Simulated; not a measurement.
Input file:

```yaml
crystal:
  periodic: [false, false, false]
  atoms:
    - {symbol: B, position_ang: [0.000000, 0.000000, 0.000000]}
    - {symbol: B, position_ang: [0.000000, 0.000000, 1.832000]}
basis:
  gaussian: {orbitals: STO-3G}
total_charge: 1
correlation: {active_space: {window: {electrons: 3, orbitals: 3}}}
accuracy: high
scf: {lower_state_search: light}
magnetization: {spin_polarized: true, initial_magnetization: 1}
```

```sh
$ dft run in.yaml --threads 1 --pin off --events-out ev --progress --plain --max-ram 2393MiB
```

Q: How does this run end?

A: Refused. The input was made wrong on purpose (active space on unrestricted orbitals), so the run isn't a sound calculation of what was asked.
```
Error: invalid value for `correlation.active_space`: it starts from restricted Hartree–Fock orbitals; set hamiltonian.xc: hf without magnetization.spin_polarized
```

Run time: the run behind this (2 atoms in its input) lasted 0.03 s of wall time on one thread of Arm Neoverse V1. The host was shared, and the program was a development build.
